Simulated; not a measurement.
C3H3ClO, SMILES `C#CC(O)Cl`, 8 atoms. Charge 0, multiplicity 1. All runs use 2 threads of an Arm Neoverse V2 on a shared host. Correlated methods freeze the cores.

Task: Give the basis size and wall time and peak host memory of each of these runs. RHF-MP2/def2-QZVPP energy; RKS ωB97X-V/def2-TZVPP energy; RKS PBE0-D4/def2-QZVPP energy; RKS PBE0-D4/def2-TZVPP energy; RHF-CCSD(T)/def2-TZVPP energy; direct RPA on PBE orbitals/def2-TZVPP energy; RKS LC-ωPBE/def2-TZVPP energy; RKS PBE0-D4/def2-TZVP relaxation (12 steps); RHF-CCSD(T)/def2-SVP energy; RKS PBE0-D4/def2-SVP energy; RKS PBE0-D4/def2-TZVP frequencies; RKS SPW92 (LDA)/def2-TZVPP energy. (An estimate is asked.)

Result: The calculation gave: Other jobs shared the machine, so times are rough.

```
                                level                    job  functions  wall time  peak host memory (GiB)
                 RKS PBE0-D4/def2-SVP                 energy         89      1.1 s                    0.16
           RKS SPW92 (LDA)/def2-TZVPP                 energy        208      1.4 s                    0.22
               RKS LC-ωPBE/def2-TZVPP                 energy        208      2.9 s                     0.3
               RKS PBE0-D4/def2-TZVPP                 energy        208      3.2 s                    0.41
                 RHF-CCSD(T)/def2-SVP                 energy         89      4.2 s                    0.31
direct RPA on PBE orbitals/def2-TZVPP                 energy        208      5.5 s                     0.4
               RKS PBE0-D4/def2-QZVPP                 energy        388        8 s                     1.1
               RKS ωB97X-V/def2-TZVPP                 energy        208        9 s                    0.51
                   RHF-MP2/def2-QZVPP                 energy        388       19 s                     1.8
                RKS PBE0-D4/def2-TZVP  relaxation (12 steps)        179       52 s                     0.4
               RHF-CCSD(T)/def2-TZVPP                 energy        208      100 s                     2.9
                RKS PBE0-D4/def2-TZVP            frequencies        179    2.2 min                    0.41
```

LC-ωPBE has ω = 0.4 bohr⁻¹.
